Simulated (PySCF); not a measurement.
C4H7O (doublet state).
Z-matrix (Å and degrees, GFN2-xTB geometry), rows numbered from 1:
```
C 
C   1  1.4683
O   2  1.4103  1  109.92
C   3  1.3514  2  117.86  1   177.85
C   4  1.3240  3  129.04  2    -0.05
H   1  1.0701  2  119.55  3   178.41
H   1  1.0695  2  119.80  3    -1.93
H   2  1.1086  1  110.89  3  -121.55
H   2  1.1090  1  110.65  3   121.37
H   4  1.0820  3  109.26  2  -179.98
H   5  1.0750  4  123.77  3     0.23
H   5  1.0734  4  119.72  3  -179.75
```

The geometry is computed with GFN2-xTB (gas phase). This method treats the open shell by occupation alone, without spin polarisation.

Masses are those of the commonest isotopes; rigid-rotor values at the optimised geometry. The values belong to one conformer with, in the numbering `[CH2:1][CH2:2][O:3][CH:4]=[CH2:5]`, H–C1–C2–O3 178° and -2°, C1–C2–O3–C4 178°, C2–O3–C4–C5 0°.

(1) Give the principal moments of inertia and the rotational constants in MHz.

(2) Classify the top.

(3) Is it planar, by Δ = Ic − Ia − Ib?

(4) List the rotational levels J(Ka,Kc) to J = 5 (K).

Results:

(1) Ia = 28.60, Ib = 171.79, Ic = 197.20 u·Å²; 505379 MHz·u·Å²/I gives A = 17668, B = 2942, C = 2563 MHz.

(2) A near-prolate asymmetric top; Ray's κ = -0.950.

(3) Not planar: Δ = Ic − Ia − Ib = -3.19 u·Å². For a rigid frame Δ = −2 Σ m c², so Σ m c² = 1.60 u·Å² lies off the ab plane: 1.58 from hydrogen and 0.01 from heavier atoms. The atom farthest from that plane is 0.92 Å away.

(4) Above 0(0,0), as E/k:
J = 1: 1(0,1) 0.264, 1(1,1) 0.971, 1(1,0) 0.989
J = 2: 2(0,2) 0.792, 2(1,2) 1.481, 2(1,1) 1.536, 2(2,1) 3.656, 2(2,0) 3.656
J = 3: 3(0,3) 1.583, 3(1,3) 2.246, 3(1,2) 2.355, 3(2,2) 4.448, 3(2,1) 4.450, 3(3,1) 8.028, 3(3,0) 8.028
J = 4: 4(0,4) 2.637, 4(1,4) 3.266, 4(1,3) 3.448, 4(2,3) 5.505, 4(2,2) 5.510, 4(3,2) 9.085, 4(3,1) 9.085, 4(4,1) 14.095, 4(4,0) 14.095
J = 5: 5(0,5) 3.951, 5(1,5) 4.540, 5(1,4) 4.813, 5(2,4) 6.825, 5(2,3) 6.837, 5(3,3) 10.407, 5(3,2) 10.407, 5(4,2) 15.417, 5(4,1) 15.417, 5(5,1) 21.859, 5(5,0) 21.859
The levels of one J sum to (2J + 1)J(J + 1)(A + B + C)/3.

For this open shell read J as N, the rotation without spin; fine and hyperfine splittings come on top. Whether it is a minimum is left open (no frequencies). Constants of a rigid frame at the computed geometry: no zero-point averaging, no centrifugal distortion.

The run behind this (12 atoms in its input) needed 30 s of wall time on one thread (processor not recorded).
